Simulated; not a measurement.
Steps of a relaxation of C2H2ClFO (`FC1(Cl)CO1`) with RKS PBE-D4/def2-SVP.

```sh
$ dft run in.yaml --threads 2 --pin off --events-out ev --progress --plain --max-ram 4352MiB
```

```yaml
crystal:
  periodic: [false, false, false]
  atoms:
    - {symbol: F, position_ang: [0.113300, -1.094000, 1.497500]}
    - {symbol: C, position_ang: [0.138100, -0.662600, 0.154800]}
    - {symbol: Cl, position_ang: [-0.356900, -1.852400, -1.045900]}
    - {symbol: C, position_ang: [-0.062100, 0.798100, -0.125200]}
    - {symbol: O, position_ang: [1.196000, 0.248000, -0.190500]}
    - {symbol: H, position_ang: [-0.391700, 1.433100, 0.718300]}
    - {symbol: H, position_ang: [-0.575400, 1.061800, -1.054500]}
basis:
  gaussian: {orbitals: def2-SVP}
hamiltonian: {xc: pbe, dispersion: d4}
relax: {f_tol: 0.03, max_steps: 200}
```

Positions (Å) and forces (eV/Å) along the path, 7 of 7 steps:

```xyz
7
step=1 energy=-19370.0530 eV
F     0.113   -1.094    1.498    0.224    0.302   -2.262
C     0.138   -0.663    0.155    0.257    1.992    0.848
Cl   -0.357   -1.852   -1.046    0.342   -0.050    0.586
C    -0.062    0.798   -0.125   -2.577   -0.677    0.663
O     1.196    0.248   -0.191    1.228   -1.895    0.504
H    -0.392    1.433    0.718    0.512    0.175    0.274
H    -0.575    1.062   -1.054    0.014    0.153   -0.613
7
step=2 energy=-19370.3099 eV
F     0.130   -1.126    1.440   -0.306    0.369   -1.111
C     0.071   -0.641    0.150    1.346    0.519    0.620
Cl   -0.276   -1.922   -1.009   -0.146    0.137    0.206
C    -0.114    0.801   -0.113   -1.532    0.222    0.258
O     1.158    0.203   -0.181    0.345   -0.962    0.183
H    -0.330    1.496    0.734    0.217   -0.235   -0.069
H    -0.578    1.121   -1.067    0.076   -0.050   -0.088
7
step=3 energy=-19370.4122 eV
F     0.115   -1.107    1.409   -0.096   -0.008   -0.065
C     0.108   -0.629    0.145    0.538    0.267    0.197
Cl   -0.289   -1.915   -0.993   -0.088   -0.016   -0.073
C    -0.137    0.792   -0.108   -0.706    0.402   -0.052
O     1.176    0.194   -0.171    0.065   -0.303    0.010
H    -0.328    1.483    0.746    0.135   -0.237   -0.119
H    -0.583    1.114   -1.074    0.151   -0.103    0.102
7
step=4 energy=-19370.4262 eV
F     0.116   -1.103    1.413    0.016    0.082    0.014
C     0.129   -0.613    0.155   -0.021   -0.173   -0.182
Cl   -0.305   -1.899   -0.988   -0.020   -0.053   -0.044
C    -0.161    0.794   -0.115    0.093   -0.130    0.035
O     1.180    0.194   -0.175    0.046    0.035    0.125
H    -0.332    1.447    0.750   -0.003    0.245    0.151
H    -0.567    1.112   -1.086   -0.111   -0.006   -0.099
7
step=5 energy=-19370.4291 eV
F     0.114   -1.102    1.411   -0.013   -0.015   -0.011
C     0.128   -0.616    0.151    0.043   -0.025    0.045
Cl   -0.305   -1.895   -0.998    0.010   -0.036   -0.019
C    -0.161    0.792   -0.112   -0.046    0.137    0.096
O     1.180    0.200   -0.163    0.068   -0.091   -0.051
H    -0.318    1.462    0.757   -0.060   -0.007   -0.159
H    -0.577    1.091   -1.093   -0.001    0.037    0.100
7
step=6 energy=-19370.4312 eV
F     0.113   -1.104    1.411   -0.004   -0.002   -0.018
C     0.128   -0.618    0.151    0.035    0.053    0.011
Cl   -0.302   -1.900   -0.997   -0.004   -0.009   -0.007
C    -0.159    0.794   -0.110    0.015   -0.056    0.035
O     1.183    0.193   -0.166   -0.047   -0.009   -0.002
H    -0.323    1.469    0.749   -0.001    0.017   -0.011
H    -0.579    1.099   -1.084    0.006    0.006   -0.009
7
step=7 energy=-19370.4313 eV
F     0.113   -1.106    1.410    0.000   -0.003    0.006
C     0.129   -0.618    0.152   -0.012   -0.022    0.003
Cl   -0.302   -1.900   -0.998    0.000    0.004    0.000
C    -0.160    0.793   -0.109   -0.010    0.009    0.002
O     1.182    0.193   -0.165    0.015    0.015   -0.008
H    -0.323    1.472    0.748    0.002    0.000   -0.003
H    -0.579    1.098   -1.084    0.006   -0.002    0.000
```

Hardware: 2 threads of an Arm Neoverse V1 on a shared host. Wall time 11 s, peak host memory 0.14 GiB.
